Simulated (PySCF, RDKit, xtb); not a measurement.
# Which structure has the formula BSiH4F?, part 3 of 3

Given the formula BSiH4F and nothing else, which arrangement of the atoms is the most stable in the gas at 298.15 K, and what are its properties?

xtb, the unnamed code and PySCF; isolated molecules.

## Step 17: The triplet at the same geometry (PBE0/def2-TZVPD)

geometry.xyz

```xyz
7
BFH4Si
B     -1.414475     0.642326     1.001151
F     -1.989332     1.828480     1.154520
Si    -0.782671     0.022635    -0.838586
H     -1.289531    -0.023503     1.993263
H     -1.078829     0.993363    -1.928178
H      0.690662    -0.210055    -0.799871
H     -1.424605    -1.280907    -1.176123
```

run.py

```python
from pyscf import gto, dft

mol = gto.M(
    atom='geometry.xyz',
    max_memory=3720,
    basis='def2-tzvpd',
    spin=2,
    verbose=3,
)

myscf = dft.UKS(mol)
myscf.xc = 'pbe0'
myscf = myscf.density_fit(auxbasis='def2-universal-jkfit')
myscf.grids.level = 3
myscf.conv_tol = 1e-09
myscf.max_cycle = 100
myscf.kernel()
if not myscf.converged:
    myscf = myscf.newton().run(myscf.mo_coeff, myscf.mo_occ)
for _ in range(3):
    mo, _, stable, _ = myscf.stability(return_status=True)
    if stable:
        break
    myscf.kernel(myscf.make_rdm1(mo, myscf.mo_occ))

energy = myscf.e_tot
print('E = %.10f Eh' % energy)
```

Run with:

```sh
$ OMP_NUM_THREADS=2 python run.py
```

Output:

```text
WARN: HOMO -0.108167681935292 >= LUMO -0.305224596930302

WARN: HOMO -0.153261304640623 >= LUMO -0.210657306180885

WARN: HOMO -0.161123763285495 >= LUMO -0.218793066788159

WARN: HOMO -0.166312976251511 >= LUMO -0.214227433583851

WARN: HOMO -0.165124595407754 >= LUMO -0.2117524689953

WARN: HOMO -0.165791296063972 >= LUMO -0.211579485982881

WARN: HOMO -0.165692170854058 >= LUMO -0.211302782914451

WARN: HOMO -0.165708849288777 >= LUMO -0.211259397526177

WARN: HOMO -0.165735946894166 >= LUMO -0.211269620959477

WARN: HOMO -0.165716384153519 >= LUMO -0.211253307739184

WARN: HOMO -0.165722589626213 >= LUMO -0.211259662629224

WARN: HOMO -0.165721221472175 >= LUMO -0.211258083278658

converged SCF energy = -416.272541103733  <S^2> = 2.0051128  2S+1 = 3.0034066
<class 'pyscf.df.df_jk.DFUKS'> wavefunction is stable in the internal stability analysis
E = -416.2725411037 Eh
```

It took 2 min on 2 threads of Arm Neoverse V2, shared host; peak memory 0.66 GiB.

## Step 18: Stability of the closed-shell solution (PBE0/def2-SVP)

run.py

```python
from pyscf import gto, dft

mol = gto.M(
    atom='''
B       -1.414475       0.642326       1.001151
F       -1.989332       1.828480       1.154520
Si      -0.782671       0.022635      -0.838586
H       -1.289531      -0.023503       1.993263
H       -1.078829       0.993363      -1.928178
H        0.690662      -0.210055      -0.799871
H       -1.424605      -1.280907      -1.176123
''',
    charge=0,
    verbose=3,
    max_memory=3720,
    basis='def2-svp',
)

mf = dft.RKS(mol)
mf.xc = 'pbe0'
mf = mf.density_fit(auxbasis='def2-universal-jkfit')
mf.grids.level = 3
mf.max_cycle = 100
mf.kernel()
if not mf.converged:
    mf = mf.newton().run(mf.mo_coeff, mf.mo_occ)

energy = mf.e_tot
print(f'total energy: {energy:.8f} hartree')
mo_i, mo_e, stable_i, stable_e = mf.stability(internal=True, external=True, return_status=True)
print('stable: internal', stable_i, 'external', stable_e)
```

Run with:

```sh
$ OMP_NUM_THREADS=2 python run.py
```

Output:

```text
converged SCF energy = -416.159639412882
total energy: -416.15963941 hartree
<class 'pyscf.df.df_jk.DFRKS'> wavefunction is stable in the internal stability analysis
<class 'pyscf.df.df_jk.DFRKS'> wavefunction is stable in the real -> complex stability analysis
<class 'pyscf.df.df_jk.DFRKS'> wavefunction is stable in the RHF/RKS -> UHF/UKS stability analysis
stable: internal True external True
```

Run time: 18 s. Hardware: 2 threads of Arm Neoverse V2, shared host; peak memory 0.41 GiB.

## Step 19: Results

What follows sums up all 3 parts.

| quantity | value |
| --- | --- |
| lowest structure found | FB[SiH3], singlet |
| next finalist | B[SiH2]F, singlet, 4.4 kcal/mol higher in G |
| share at equilibrium, among the finalists | 99.9 % |
| funnel | 14 starts, 11 minima at GFN2-xTB from these starts (13 with those found later), 9 screening runs, 4 relaxed, 3 ranked |
| lowest excitation (TD-PBE0/def2-SVPD) | 4.68 eV (f = 0.004) |
| strongest of the states computed, same level | 8.39 eV (f = 0.315) |
| lowest triplet excitation, same level, Tamm-Dancoff | 3.81 eV |

**Reading.** The search ends on `FB[SiH3]`. The margin of 4.4 kcal/mol over the next finalist is beyond the usual error of the last level; it says nothing of structures that weren't ranked. B3LYP/6-31G*, HF/def2-TZVP and MP2/def2-TZVP already put its bonding pattern lowest among the structures in one piece. The search is not exhaustive (a finite list of starts, one conformer a finalist), so a lower isomer can't be ruled out. Patterns outside the rules of the enumeration were met only by chance.
